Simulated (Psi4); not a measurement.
**CH4N2S (thiourea): CAM-B3LYP/aug-cc-pVDZ (sweep point 7)**

Aim: the vertical ionisation energy of CH4N2S (thiourea) at CAM-B3LYP/aug-cc-pVDZ (sweep point 7), from 2 runs. The job is set up through a Python script.

Program for the calculation: Psi4 1.11.

4 further runs of the same task are left out: 4 set aside as unsound or not needed.

**1. The system as given**

CH4N2S has 8 atoms, charge 0, and is taken as a singlet. SMILES: `NC(N)=S`. The shape is that of a PBE0-D4/def2-TZVP optimisation. This is one conformer, not always the lowest.

Bond lengths: N1–C2 1.355 Å, C2–N3 1.355 Å, C2–S4 1.656 Å, N1–H5 1.005 Å, N1–H6 1.007 Å, N3–H7 1.005 Å, N3–H8 1.007 Å. Angles: N1–C2–N3 114.9°, N1–C2–S4 122.5°, N3–C2–S4 122.5°, C2–N1–H5 115.6°, C2–N1–H6 120.3°, C2–N3–H7 115.6°, C2–N3–H8 120.3°, H5–N1–H6 117.1°, H7–N3–H8 117.1°.

**2. The energy at CAM-B3LYP/aug-cc-pVDZ (sweep point 7)**

Input file calc.py:

```python
import psi4

psi4.set_memory('1600 MB')
psi4.set_num_threads(1)
psi4.set_output_file('ch4n2s.out', False)

geom = psi4.geometry("""
0 1
N      0.26299318     2.12535608    -0.59490468
C     -0.39899677    -0.34685923    -0.66093171
N      0.23712283    -1.69060568     1.42334172
S     -1.87436265    -1.62943525    -3.10482002
H     -0.41967038     3.19552688    -2.00634112
H      0.58505921     2.98805385     1.06975506
H     -0.00931635    -3.56846433     1.29569072
H      1.61720872    -1.07359121     2.57821004
units bohr
symmetry c1
""")

psi4.set_options({
    'basis': 'aug-cc-pVDZ',
    'puream': True,
    'scf_type': 'pk',
    'dft_radial_points': 150,
    'dft_spherical_points': 974,
})

result, w = psi4.energy("CAM-B3LYP", return_wfn=True)
print('E =', round(result, 9))
for k, v in sorted(psi4.core.scalar_variables().items()):
    print(f'{k:45s} {v:18.10f}')
```

On the command line:

```bash
$ python calc.py
```

ch4n2s.out:

```text
[...]
  Running in c1 symmetry.
[...]
  Nuclear repulsion =  158.226581208319743
[...]
  Multiplicity = 1
[...]
  Nalpha       = 20
  Nbeta        = 20
[...]
    Number of basis functions: 132
[...]
   @RKS iter   1:  -547.89751244700994   -8.91925e-02   6.17402e-03 ADIIS/DIIS
[...]
   @RKS iter   8:  -548.19212339693740   -3.34413e-07   9.90474e-07 DIIS
[...]
    Orbital Energies [Eh]
    ---------------------
    Doubly Occupied:
       1A    -88.895074     2A    -14.446113     3A    -14.446087
       4A    -10.387680     5A     -7.958893     6A     -5.924465
       7A     -5.918529     8A     -5.915052     9A     -1.081115
      10A     -0.985916    11A     -0.818143    12A     -0.699691
      13A     -0.638626    14A     -0.620252    15A     -0.557607
      16A     -0.494327    17A     -0.436655    18A     -0.361892
      19A     -0.283782    20A     -0.272932
[...]
  @RKS Final Energy:  -548.19212339693740
   => Energetics <=
    Nuclear Repulsion Energy =            158.2265812083197432
    One-Electron Energy =               -1066.6648513210536748
    Two-Electron Energy =                 394.9600674129726485
    DFT Exchange-Correlation Energy =     -34.7139206971761070
    Empirical Dispersion Energy =           0.0000000000000000
    VV10 Nonlocal Energy =                  0.0000000000000000
    Total Energy =                       -548.1921233969374043
[...]
 Multipole Moments:
 ------------------------------------------------------------------------------------
     Multipole            Electronic (a.u.)      Nuclear  (a.u.)        Total (a.u.)
 ------------------------------------------------------------------------------------
 L = 1.  Multiply by 2.5417464519 to convert [e a0] to [Debye]
 Dipole X            :         -1.3792112            2.3207811            0.9415699
 Dipole Y            :         -1.1989690            2.0175071            0.8185381
 Dipole Z            :         -2.2846142            3.8442639            1.5596497
 Magnitude           :                                                    1.9972645
[...]
```

On the terminal:

```text
E = -548.192123397
CURRENT ENERGY                                   -548.1921233969
CURRENT REFERENCE ENERGY                         -548.1921233969
DD SOLVATION ENERGY                                 0.0000000000
DFT FUNCTIONAL TOTAL ENERGY                      -548.1921233969
DFT TOTAL ENERGY                                 -548.1921233969
DFT VV10 ENERGY                                     0.0000000000
DFT XC ENERGY                                     -34.7139206972
GRID ELECTRONS ALPHA                               19.9999999738
GRID ELECTRONS BETA                                19.9999999738
GRID ELECTRONS TOTAL                               39.9999999477
NUCLEAR REPULSION ENERGY                          158.2265812083
ONE-ELECTRON ENERGY                             -1066.6648513211
PCM POLARIZATION ENERGY                             0.0000000000
PE ENERGY                                           0.0000000000
SCF ITERATION ENERGY                             -548.1921233969
SCF ITERATIONS                                      8.0000000000
SCF TOTAL ENERGY                                 -548.1921233969
TWO-ELECTRON ENERGY                               394.9600674130
XC GRID RADIAL POINTS                             150.0000000000
XC GRID SPHERICAL POINTS                          974.0000000000
XC GRID TOTAL POINTS                          1111743.0000000000
```

Wall time 1.7 min (1 thread of Intel Xeon at 2.70GHz, shared host); peak memory 1.4 GiB.

**3. The doublet cation**

Input file run.py:

```python
import psi4

psi4.set_memory('1600 MB')
psi4.set_num_threads(1)
psi4.set_output_file('output.dat', False)

molecule = psi4.geometry("""
1 2
N      0.26299318     2.12535608    -0.59490468
C     -0.39899677    -0.34685923    -0.66093171
N      0.23712283    -1.69060568     1.42334172
S     -1.87436265    -1.62943525    -3.10482002
H     -0.41967038     3.19552688    -2.00634112
H      0.58505921     2.98805385     1.06975506
H     -0.00931635    -3.56846433     1.29569072
H      1.61720872    -1.07359121     2.57821004
units au
symmetry c1
""")

options = {'basis': 'aug-cc-pVDZ', 'reference': 'uks', 'puream': True, 'scf_type': 'pk', 'dft_radial_points': 150, 'dft_spherical_points': 974, 'maxiter': 100}
psi4.set_options(options)

e = psi4.energy("cam-b3lyp")
print(f'total energy {e:.8f} hartree = {e * 27.211386:.5f} eV')
for k, v in sorted(psi4.core.scalar_variables().items()):
    print(f'{k:45s} {v:18.10f}')
```

On the command line:

```bash
$ python run.py
```

output.dat:

```text
[...]
  Running in c1 symmetry.
[...]
  Nuclear repulsion =  158.226581208319743
[...]
  Multiplicity = 2
[...]
  Nalpha       = 20
  Nbeta        = 19
[...]
    Number of basis functions: 132
[...]
   @UKS iter   1:  -547.61204352643574    1.96276e-01   5.97944e-03 DIIS/ADIIS
[...]
   @UKS iter  15:  -547.88334461299621   -4.56760e-07   8.11013e-07 DIIS
[...]
   @S^2 Observed:                7.540535913E-01
[...]
    Orbital Energies [Eh]
    ---------------------
    Alpha Occupied:
       1A    -89.226100     2A    -14.664870     3A    -14.664840
       4A    -10.627542     5A     -8.287062     6A     -6.257764
       7A     -6.248703     8A     -6.240082     9A     -1.305783
      10A     -1.202284    11A     -1.103999    12A     -0.923635
      13A     -0.856569    14A     -0.848285    15A     -0.769368
      16A     -0.722630    17A     -0.711287    18A     -0.602306
      19A     -0.570453    20A     -0.557636
    Alpha Virtual:
      21A     -0.197391    22A     -0.146335    23A     -0.119315
      24A     -0.108988    25A     -0.095193    26A     -0.078211
[...]
  @UKS Final Energy:  -547.88334461299621
   => Energetics <=
    Nuclear Repulsion Energy =            158.2265812083197432
    One-Electron Energy =               -1056.3956513352225102
    Two-Electron Energy =                 384.8216298317778978
    DFT Exchange-Correlation Energy =     -34.5359043178713492
    Empirical Dispersion Energy =           0.0000000000000000
    VV10 Nonlocal Energy =                  0.0000000000000000
    Total Energy =                       -547.8833446129962113
[...]
 Multipole Moments:
 ------------------------------------------------------------------------------------
     Multipole            Electronic (a.u.)      Nuclear  (a.u.)        Total (a.u.)
 ------------------------------------------------------------------------------------
 L = 1.  Multiply by 2.5417464519 to convert [e a0] to [Debye]
 Dipole X            :         -1.8041519            2.3207811            0.5166293
 Dipole Y            :         -1.5683868            2.0175071            0.4491203
 Dipole Z            :         -2.9885042            3.8442639            0.8557597
 Magnitude           :                                                    1.0958739
[...]
```

Standard output:

```text
total energy -547.88334461 hartree = -14908.66517 eV
CURRENT ENERGY                                   -547.8833446130
CURRENT REFERENCE ENERGY                         -547.8833446130
DD SOLVATION ENERGY                                 0.0000000000
DFT FUNCTIONAL TOTAL ENERGY                      -547.8833446130
DFT TOTAL ENERGY                                 -547.8833446130
DFT VV10 ENERGY                                     0.0000000000
DFT XC ENERGY                                     -34.5359043179
GRID ELECTRONS ALPHA                               19.9999999704
GRID ELECTRONS BETA                                18.9999999707
GRID ELECTRONS TOTAL                               38.9999999411
NUCLEAR REPULSION ENERGY                          158.2265812083
ONE-ELECTRON ENERGY                             -1056.3956513352
PCM POLARIZATION ENERGY                             0.0000000000
PE ENERGY                                           0.0000000000
SCF ITERATION ENERGY                             -547.8833446130
SCF ITERATIONS                                     15.0000000000
SCF TOTAL ENERGY                                 -547.8833446130
TWO-ELECTRON ENERGY                               384.8216298318
XC GRID RADIAL POINTS                             150.0000000000
XC GRID SPHERICAL POINTS                          974.0000000000
XC GRID TOTAL POINTS                          1111743.0000000000
```

Wall time 3.4 min (1 thread of Intel Xeon at 2.70GHz, shared host); peak memory 1.4 GiB.

**4. Results**

At CAM-B3LYP/aug-cc-pVDZ (sweep point 7):

| quantity | value |
| --- | --- |
| singlet CH4N2S: total energy | -548.19212 Eh |
| singlet CH4N2S: dipole moment | 5.08 D |
| singlet CH4N2S: HOMO energy | -7.43 eV |
| singlet CH4N2S: LUMO energy | -0.16 eV |
| singlet CH4N2S: HOMO–LUMO gap | 7.27 eV |
| doublet cation: total energy | -547.88334 Eh |
| doublet cation: HOMO energy (highest over α and β) | -14.81 eV |
| doublet cation: LUMO energy (lowest over α and β) | -9.43 eV |
| doublet cation: ⟨S²⟩ | 0.754 |
| vertical ionisation energy (to the doublet cation) | 8.402 eV |

**Reading.** Removing an electron at fixed nuclei costs 8.40 eV (811 kJ/mol). The negative HOMO energy of the first species, 7.43 eV, lies 0.98 eV below that difference.
